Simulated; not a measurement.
The input, for the program:

```yaml
crystal:
  periodic: [false, false, false]
  atoms:
    - {symbol: Cl, position_ang: [0.000000, 0.000000, 0.000000]}
    - {symbol: Mg, position_ang: [0.000000, 0.000000, 2.296700]}
basis:
  gaussian: {orbitals: aug-cc-pVDZ}
magnetization: {spin_polarized: true, initial_magnetization: 3}
correlation: {method: ccsd, electrons: outside_noble_gas}
scf: {lower_state_search: off}
output: {forces: true}
```

```sh
$ dft run in.yaml --threads 1 --pin off --events-out ev --progress --plain --max-ram 2393MiB
```

The program prints:

```
these checks for a lower state are left out or cut short: starts, cluster_reference, orbital_swaps, neighbouring_geometries, increment
529 factors; integrals over basis functions are off by at most 8.9e-4 eV
mean field evaluation 1: about -17929.3636 eV, gradient 1.0e1 eV
mean field evaluation 2: about -17929.3660 eV, gradient 1.0e1 eV
mean field evaluation 4: about -17931.8930 eV, gradient 2.2e0 eV
mean field evaluation 8: about -17932.1188 eV, gradient 2.8e-3 eV
mean field -17932.11881238 eV, -658.9932115284 hartree, gradient 4.9e-6 eV, S^2 3.757547; 0 other end points of the search recorded, 0 dependent functions left out
10 core orbitals not correlated: weight in the atoms' cores, before any rotation towards them, 1.000 or more for the frozen orbitals, at most 0.000 for the correlated occupied ones
reference -17932.11881238 eV, -658.9932115284 hartree; 6, 3 occupied and 38, 41 virtual orbitals, 529 factors
second order -3.44562460 eV of doubles, -0.00000000 eV of singles
cycle   1  -3.86236050 eV  change   -4.2e-1 eV  update   4.6e-2
cycle   2  -3.99263585 eV  change   -1.3e-1 eV  update   2.0e-2
cycle   3  -4.00245002 eV  change   -9.8e-3 eV  update   6.9e-3
cycle   4  -4.00102067 eV  change    1.4e-3 eV  update   3.4e-3
cycle   5  -4.00120470 eV  change   -1.8e-4 eV  update   2.2e-3
cycle   6  -4.00220118 eV  change   -1.0e-3 eV  update   1.5e-3
cycle   7  -4.00253018 eV  change   -3.3e-4 eV  update   7.6e-4
cycle   8  -4.00257383 eV  change   -4.4e-5 eV  update   4.1e-4
cycle   9  -4.00255147 eV  change    2.2e-5 eV  update   2.2e-4
cycle  10  -4.00256346 eV  change   -1.2e-5 eV  update   8.9e-5
cycle  11  -4.00256875 eV  change   -5.3e-6 eV  update   3.9e-5
cycle  12  -4.00257010 eV  change   -1.3e-6 eV  update   1.8e-5
cycle  13  -4.00256709 eV  change    3.0e-6 eV  update   8.5e-6
cycle  14  -4.00256568 eV  change    1.4e-6 eV  update   3.4e-6
cycle  15  -4.00256547 eV  change    2.2e-7 eV  update   1.4e-6
cycle  16  -4.00256553 eV  change   -6.2e-8 eV  update   6.1e-7
cycle  17  -4.00256554 eV  change   -1.7e-8 eV  update   3.5e-7
cycle  18  -4.00256550 eV  change    4.2e-8 eV  update   2.4e-7
cycle  19  -4.00256538 eV  change    1.3e-7 eV  update   1.7e-7
cycle  20  -4.00256535 eV  change    2.7e-8 eV  update   1.2e-7
the calculation of the forces begins
Total energy: -17936.12137773 eV, -659.1403030919 hartree
Atom 0 at     0.000000     0.000000     0.000000 Å, force     0.000000     0.000000    -2.432246 eV/Å
Atom 1 at     0.000000     0.000000     2.296700 Å, force    -0.000000     0.000000     2.432246 eV/Å
Dipole moment:     0.000000    -0.000000    -0.676172 e Å
Checks for a lower state left out: starts, cluster_reference, orbital_swaps, neighbouring_geometries, increment
```

Forces (eV/Å):
```
Cl   0.000  0.000 -2.432
Mg   0.000  0.000  2.432
```

Ran on 1 thread of Arm Neoverse V1, shared host: 3.9 s wall, 0.16 GiB peak host memory.
